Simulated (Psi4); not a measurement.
# HF/6-311+G(d,p) (sweep point 7) run of C2H7Al (SMILES [CH3][AlH][CH3])

Aim: the vertical ionisation energy of C2H7Al at HF/6-311+G** (sweep point 7), from 2 runs. 

The calculation is run with Psi4 1.11.

### 1 Starting point

The species is C2H7Al (10 atoms), meant as a singlet with charge 0. SMILES: `[CH3][AlH][CH3]`. Geometry: relaxed at PBE0-D4/def2-TZVP.

Bond lengths: C1–Al2 1.954 Å, Al2–C3 1.954 Å, C1–H4 1.095 Å, C1–H5 1.092 Å, C1–H6 1.096 Å, Al2–H7 1.595 Å, C3–H8 1.093 Å, C3–H9 1.095 Å, C3–H10 1.096 Å. Some angles: C1–Al2–C3 121.2°, C1–Al2–H7 120.2°, C3–Al2–H7 118.5°, Al2–C1–H4 111.1°, Al2–C1–H5 113.4°, Al2–C1–H6 110.4°, Al2–C3–H8 113.4°, Al2–C3–H9 111.0°, Al2–C3–H10 110.5°, H4–C1–H5 108.0°.

### 2 A single-point energy at HF/6-311+G(d,p) (sweep point 7)

calc.dat

```
memory 1600 MB

molecule geom {
  0 1
  C     -1.219100     0.923600    -0.783300
  Al     0.496800     0.021800    -0.536400
  C      0.903900    -0.949000     1.109700
  H     -2.054000     0.233200    -0.621200
  H     -1.337000     1.368500    -1.773800
  H     -1.340300     1.723700    -0.043600
  H      1.605700     0.078800    -1.681200
  H      0.069000    -0.980000     1.814000
  H      1.201900    -1.980900     0.894300
  H      1.756300    -0.490900     1.624500
  units angstrom
  symmetry c1
}

set basis 6-311+G**
set reference rhf
set puream true
set scf_type pk

energy_value, wavefunction = energy('hf', return_wfn=True)
```

Run with:

```console
$ psi4 -n 1 calc.dat calc.out
```

calc.out:

```text
[...]
  Running in c1 symmetry.
[...]
  Nuclear repulsion =   96.450436935966493
[...]
  Multiplicity = 1
[...]
  Nalpha       = 16
  Nbeta        = 16
[...]
    Number of basis functions: 116
[...]
   @RHF iter   1:  -321.57094298609849   -8.62374e-01   4.98334e-03 ADIIS/DIIS
[...]
   @RHF iter   7:  -321.75334636932882   -9.16634e-08   3.96003e-07 DIIS
[...]
    Orbital Energies [Eh]
    ---------------------
    Doubly Occupied:
       1A    -58.450473     2A    -11.187837     3A    -11.187414
       4A     -4.864159     5A     -3.180300     6A     -3.177623
       7A     -3.177493     8A     -0.921643     9A     -0.910185
      10A     -0.545930    11A     -0.537950    12A     -0.533158
      13A     -0.531064    14A     -0.528151    15A     -0.405354
      16A     -0.397702
[...]
  @RHF Final Energy:  -321.75334636932882
   => Energetics <=
    Nuclear Repulsion Energy =             96.4504369359664935
    One-Electron Energy =                -635.3347234360751372
    Two-Electron Energy =                 217.1309401307797771
    Total Energy =                       -321.7533463693288240
[...]
 Multipole Moments:
 ------------------------------------------------------------------------------------
     Multipole            Electronic (a.u.)      Nuclear  (a.u.)        Total (a.u.)
 ------------------------------------------------------------------------------------
 L = 1.  Multiply by 2.5417464519 to convert [e a0] to [Debye]
 Dipole X            :          1.3249977           -1.4775832           -0.1525855
 Dipole Y            :          0.0790663           -0.0876992           -0.0086329
 Dipole Z            :         -1.5476898            1.7012199            0.1535301
 Magnitude           :                                                    0.2166295
[...]
```

Wall time 7.2 s (1 thread of Intel Xeon Platinum 8259CL at 2.50GHz (Skylake/Cascade Lake), shared host); peak memory 0.53 GiB.

### 3 The doublet cation at the same level

calc.dat

```
memory 1.6 GB

molecule molecule1 {
  1 2
  C     -1.219100     0.923600    -0.783300
  Al     0.496800     0.021800    -0.536400
  C      0.903900    -0.949000     1.109700
  H     -2.054000     0.233200    -0.621200
  H     -1.337000     1.368500    -1.773800
  H     -1.340300     1.723700    -0.043600
  H      1.605700     0.078800    -1.681200
  H      0.069000    -0.980000     1.814000
  H      1.201900    -1.980900     0.894300
  H      1.756300    -0.490900     1.624500
  symmetry c1
}

set globals {
  basis     6-311+G**
  reference uhf
  puream    true
  scf_type  pk
  maxiter   100
}

e, wfn = energy("scf", return_wfn=True)
```

Run with:

```console
$ psi4 -i calc.dat -o calc.out -n 1
```

calc.out:

```text
[...]
  Running in c1 symmetry.
[...]
  Nuclear repulsion =   96.450436935966493
[...]
  Multiplicity = 2
[...]
  Nalpha       = 16
  Nbeta        = 15
[...]
    Number of basis functions: 116
[...]
   @UHF iter   1:  -321.19732666803509   -4.88758e-01   4.68868e-03 DIIS/ADIIS
[...]
   @UHF iter  14:  -321.39096747247510   -6.99910e-08   5.58660e-07 DIIS
[...]
   @S^2 Observed:                7.890293483E-01
[...]
    Orbital Energies [Eh]
    ---------------------
    Alpha Occupied:
       1A    -58.721524     2A    -11.402885     3A    -11.402138
       4A     -5.133777     5A     -3.452512     6A     -3.447631
       7A     -3.444573     8A     -1.132368     9A     -1.118239
      10A     -0.904770    11A     -0.744155    12A     -0.736184
      13A     -0.732807    14A     -0.728458    15A     -0.693667
      16A     -0.624061
    Alpha Virtual:
      17A     -0.141538    18A     -0.099602    19A     -0.078462
      20A     -0.075278    21A     -0.047279    22A     -0.029083
      23A     -0.011610    24A     -0.005968    25A     -0.003794
[...]
  @UHF Final Energy:  -321.39096747247510
   => Energetics <=
    Nuclear Repulsion Energy =             96.4504369359664935
    One-Electron Energy =                -627.8728287479204937
    Two-Electron Energy =                 210.0314243394788605
    Total Energy =                       -321.3909674724750971
  UHF NO Occupations:
  HONO-2 :   14  A 1.9949814
  HONO-1 :   15  A 1.9857746
[...]
 Multipole Moments:
 ------------------------------------------------------------------------------------
     Multipole            Electronic (a.u.)      Nuclear  (a.u.)        Total (a.u.)
 ------------------------------------------------------------------------------------
 L = 1.  Multiply by 2.5417464519 to convert [e a0] to [Debye]
 Dipole X            :          2.3407878           -1.4775832            0.8632046
 Dipole Y            :          0.1247400           -0.0876992            0.0370408
 Dipole Z            :         -2.5825241            1.7012199           -0.8813042
 Magnitude           :                                                    1.2341764
[...]
```

Wall time 9 s (1 thread of Intel Xeon Platinum 8259CL at 2.50GHz (Skylake/Cascade Lake), shared host); peak memory 0.54 GiB.

### 4 What came out

At HF/6-311+G** (sweep point 7):

```
                                          quantity          value
                      singlet C2H7Al: total energy  -321.75335 Eh
                     singlet C2H7Al: dipole moment         0.55 D
                       singlet C2H7Al: HOMO energy      -10.82 eV
                       singlet C2H7Al: LUMO energy        1.15 eV
                     singlet C2H7Al: HOMO–LUMO gap       11.97 eV
                      doublet cation: total energy  -321.39097 Eh
doublet cation: HOMO energy (highest over α and β)      -15.41 eV
 doublet cation: LUMO energy (lowest over α and β)       -8.77 eV
                              doublet cation: ⟨S²⟩          0.789
vertical ionisation energy (to the doublet cation)       9.861 eV
```

What this shows: The vertical ionisation energy comes to 9.86 eV (227 kcal/mol). −ε(HOMO) before ionisation, 10.82 eV, is 0.96 eV above this ionisation energy.
